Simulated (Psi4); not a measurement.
# M06-L/def2-TZVP (sweep point 3) run of [BH4]− (SMILES [H][B-]([H])([H])[H])

What is the energy change on altering one bond length of [BH4]− at M06-L/def2-TZVP (sweep point 3)? 

Program for the calculation: Psi4 1.11.

**1. Starting point**

[BH4]− has 5 atoms, charge -1, and is taken as a singlet. As SMILES, `[H][B-]([H])([H])[H]`. The shape is that of a GFN2-xTB optimisation.

Bond lengths: B1–H2 1.229 Å, B1–H3 1.229 Å, B1–H4 1.229 Å, B1–H5 1.229 Å. Angles: H2–B1–H3 109.5°, H2–B1–H4 109.5°, H2–B1–H5 109.5°, H3–B1–H4 109.5°, H3–B1–H5 109.5°, H4–B1–H5 109.5°.

**2. The energy at M06-L/def2-TZVP (sweep point 3)**

calc.in reads:

```
memory 1600 MB

molecule m {
  -1 1
  B      0.000000    -0.000190    -0.000050
  H      0.011880    -0.020580     1.229120
  H      1.154650     0.011840    -0.420810
  H     -0.587600     1.007810    -0.387560
  H     -0.578930    -0.998880    -0.420690
  units angstrom
  symmetry c1
}

set {
  basis def2-TZVP
  puream true
  scf_type pk
  dft_radial_points 99
  dft_spherical_points 590
}

e, wfn = energy('m06-l', return_wfn=True)
```

Command:

```bash
$ psi4 -n 1 calc.in calc.out
```

calc.out:

```text
[...]
  Running in c1 symmetry.
[...]
  Nuclear repulsion =   10.192673175633663
[...]
  Multiplicity = 1
[...]
  Nalpha       = 5
  Nbeta        = 5
[...]
    Number of basis functions: 55
[...]
   @RKS iter   1:   -26.95380484571329   -2.73967e-01   1.22125e-02 ADIIS/DIIS
[...]
   @RKS iter   7:   -27.26412081198912   -4.15949e-08   3.70422e-07 DIIS
[...]
    Orbital Energies [Eh]
    ---------------------
    Doubly Occupied:
       1A     -6.324021     2A     -0.221056     3A     -0.030623
       4A     -0.030570     5A     -0.030541
[...]
  @RKS Final Energy:   -27.26412081198912
   => Energetics <=
    Nuclear Repulsion Energy =             10.1926731756336633
    One-Electron Energy =                 -57.8648337375630604
    Two-Electron Energy =                  26.1424957866449290
    DFT Exchange-Correlation Energy =      -5.7344560367046480
    Empirical Dispersion Energy =           0.0000000000000000
    VV10 Nonlocal Energy =                  0.0000000000000000
    Total Energy =                        -27.2641208119891161
[...]
 Multipole Moments:
 ------------------------------------------------------------------------------------
     Multipole            Electronic (a.u.)      Nuclear  (a.u.)        Total (a.u.)
 ------------------------------------------------------------------------------------
 L = 1.  Multiply by 2.5417464519 to convert [e a0] to [Debye]
 Dipole X            :          0.0000378           -0.0000000            0.0000378
 Dipole Y            :         -0.0015067            0.0007126           -0.0007941
 Dipole Z            :         -0.0006122            0.0001950           -0.0004172
 Magnitude           :                                                    0.0008978
[...]
```

Run time: 9.6 s. Hardware: 1 thread of Intel Xeon Platinum 8488C (Sapphire Rapids), shared host; peak memory 0.81 GiB.

**3. The distorted shape, same level**

input.inp reads:

```
memory 1600 mb

molecule molecule1 {
  -1 1
  B      0.463146     0.798765     0.336463
  H      0.475026     0.778375     1.565633
  H      1.617796     0.810795    -0.084297
  H     -0.124454     1.806765    -0.051047
  H     -0.578930    -0.998880    -0.420690
  units angstrom
  symmetry c1
}

set {
  basis                def2-TZVP
  puream               true
  scf_type             pk
  dft_radial_points    99
  dft_spherical_points 590
}

E, wfn = energy("m06-l", return_wfn=True)
```

Command:

```bash
$ psi4 -n 1 input.inp input.out
```

input.out:

```text
[...]
  Running in c1 symmetry.
[...]
  Nuclear repulsion =    8.998392953855452
[...]
  Multiplicity = 1
[...]
  Nalpha       = 5
  Nbeta        = 5
[...]
    Number of basis functions: 55
[...]
   @RKS iter   1:   -26.79895118648029   -2.34687e-01   1.27648e-02 ADIIS/DIIS
[...]
   @RKS iter   9:   -27.18496515495881   -4.60980e-09   1.73329e-07 DIIS
[...]
    Orbital Energies [Eh]
    ---------------------
    Doubly Occupied:
       1A     -6.424670     2A     -0.245659     3A     -0.074963
       4A     -0.074926     5A      0.010654
[...]
  @RKS Final Energy:   -27.18496515495881
   => Energetics <=
    Nuclear Repulsion Energy =              8.9983929538554523
    One-Electron Energy =                 -55.0489094284572786
    Two-Electron Energy =                  24.4668768500001903
    DFT Exchange-Correlation Energy =      -5.6013255303571743
    Empirical Dispersion Energy =           0.0000000000000000
    VV10 Nonlocal Energy =                  0.0000000000000000
    Total Energy =                        -27.1849651549588103
[...]
 Multipole Moments:
 ------------------------------------------------------------------------------------
     Multipole            Electronic (a.u.)      Nuclear  (a.u.)        Total (a.u.)
 ------------------------------------------------------------------------------------
 L = 1.  Multiply by 2.5417464519 to convert [e a0] to [Debye]
 Dipole X            :          1.0610083           -0.3474073            0.7136011
 Dipole Y            :          1.8289753           -0.5985861            1.2303893
 Dipole Z            :          0.7703903           -0.2522244            0.5181658
 Magnitude           :                                                    1.5137966
[...]
```

It took 11 s on 1 thread of Intel Xeon Platinum 8488C (Sapphire Rapids), shared host; peak memory 0.79 GiB.

**4. Outcome**

At M06-L/def2-TZVP (sweep point 3):

| quantity | value |
| --- | --- |
| first shape: total energy | -27.26412 Eh |
| first shape: HOMO energy | -0.83 eV |
| first shape: LUMO energy | 7.26 eV |
| first shape: HOMO–LUMO gap (to an unbound level, set by the basis) | 8.09 eV |
| distorted shape: total energy | -27.18497 Eh |
| distorted shape: HOMO energy | 0.29 eV |
| distorted shape: LUMO energy | 4.81 eV |
| distorted shape: HOMO–LUMO gap (to an unbound level, set by the basis) | 4.52 eV |
| energy change with the B1–H5 bond stretched from 1.229 to 2.211 Å | 2.154 eV |

With the B1–H5 bond stretched from 1.229 to 2.211 Å the energy rises by 2.15 eV (50 kcal/mol). The first shape isn't relaxed at this level, so the change isn't measured from a minimum. The HOMO (distorted shape) lies at positive energy, 0.29 eV, as semi-local functionals often give for anions; only total energies tell whether the electron is bound.
